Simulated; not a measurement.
# Ligand exchange through a proton shuttle

Start structure (SiH₈O₂, singlet), relaxed at PBE0-D4/def2-TZVP:

```
11
angstrom
Si -1.0581 0.0351 -1.4726
H -1.2466 -0.4417 -0.0756
H -2.1907 -0.5249 -2.2645
H -1.1187 1.5109 -1.5411
H 0.2007 -0.5042 -2.0392
H 1.1861 0.4844 0.8944
O 1.1842 1.1379 0.1764
H -0.0719 -1.2150 1.5823
O 0.7020 -0.9090 2.0659
H 2.0391 1.0548 -0.2502
H 0.3742 -0.6284 2.9240
```

The step: SiH₄ + H₂O + H₂O → SiH₄O ([OH][SiH3]) + H₂O + H₂; bonds formed: Si1–O7, H2–H8, H6–O9; bonds broken: Si1–H2, H6–O7, H8–O9. Computed with an electronic-structure code (basis: def2-TZVPP and def2-QZVPP); correlated methods freeze the cores. Extrapolation: Hartree–Fock as exp(−7.88 √X), correlation as X^−2.97. Energies below are by CCSD(T) at an estimated basis limit (MP2 extrapolated from triple and quadruple zeta, plus CCSD(T) − MP2 in triple zeta).

Problem. What are the electronic barrier and the energy of the step, from the start structure to the end structure? (To be estimated.)

Solution. The calculation gives: Barrier 36.38 kcal/mol; step energy -12.49 kcal/mol (downhill); reverse barrier, their difference, 48.87 kcal/mol. Barrier and step energy count from the start structure, the reverse barrier from the end structure.

The saddle point: One imaginary mode of 1199i cm⁻¹.
| pair | start (Å) | saddle (Å) | end (Å) |
| --- | --- | --- | --- |
| Si1–O7 | 2.99 | 1.79 | 1.66 |
| H2–H8 | 2.17 | 1.15 | 0.75 |
| H6–O9 | 1.88 | 1.18 | 0.97 |
| Si1–H2 | 1.49 | 1.71 | 3.75 |
| H6–O7 | 0.97 | 1.22 | 1.93 |
| H8–O9 | 0.96 | 1.11 | 2.51 |

Zero-point energy (harmonic, PBE0-D4): ZPE is 50.14 kcal/mol at the start and 48.66 kcal/mol at the saddle, so the barrier goes from 36.38 to 34.90 kcal/mol.

T1 diagnostic: at most 0.012.

Labels in which every atom is bracketed show which atoms are joined, not bond orders.

For scale, one of the runs: CCSD(T)/def2-TZVPP, 216 basis functions, launched by `dft run in.yaml --threads 4 --pin off --events-out ev --progress --plain --max-ram 9574MiB`. Hardware: 4 CPU threads of an AMD EPYC, shared host. Wall time 94 s; peak host memory 3.2 GiB.
